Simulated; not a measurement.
Born–Oppenheimer molecular dynamics of CH8OSi (11 atoms, charge 0, multiplicity 1). It starts at the highest image of a converged band. Of that band: Neighbouring images differ by up to 1.8 eV, so the band resolves the path poorly. A vibrational analysis at the climbing image gives one clearly imaginary mode, 1200i cm⁻¹: a first-order saddle point.

Theory: RKS PBE-D4/6-31G*.

```
ensemble                      : NVE (velocity Verlet)
time step                     : 0.5 fs
steps asked                   : 200
starting velocities drawn for : 300 K
seed                          : 8031
```

First frame:

```xyz
11
Properties=species:S:1:pos:R:3
Si -0.128 -0.014 -0.105
H 0.004 -0.725 1.538
H 0.989 0.932 0.224
H -0.800 0.657 -1.292
H 0.334 -1.327 -0.670
O -1.806 0.043 0.796
C -2.985 -0.571 0.225
H -2.863 -1.666 0.150
H -3.846 -0.329 0.865
H -3.137 -0.146 -0.779
H -1.128 -0.535 1.525
```

Problem. How far do the bonds stretch over the last three quarters of this one trajectory? (Pairs bonded in most of those frames.)

Solution. 
```csv
bond,mean (Å),spread (Å),shortest,longest
Si1–H3,1.502,0.023,1.46,1.54
Si1–H4,1.513,0.015,1.48,1.54
Si1–H5,1.511,0.029,1.46,1.56
Si1–O6,1.673,0.108,1.51,1.83
H2–H11,0.757,0.044,0.69,0.82
O6–C7,1.444,0.103,1.30,1.65
C7–H8,1.110,0.014,1.08,1.14
C7–H9,1.105,0.010,1.08,1.13
C7–H10,1.109,0.019,1.07,1.14
```

Mean temperature of the second half: 1368 K. The conserved energy stayed within 0.22 meV per atom of its start (net change 0.071 meV per atom), so the integration is sound. The kinetic energy rose, since the run started high on the potential surface and went downhill. It ends in pieces (CH6OSi + H2), so much of that is their flight and rotation, not heat. A run of 0.1 ps of so small a system gives no equilibrium averages. The orbitals stay closed-shell, which can raise the energy where a bond breaks towards radicals; this wasn't checked here.

Time of the run: 6.4 min on 1 thread of Arm Neoverse V1 (shared host), peak memory 0.12 GiB.
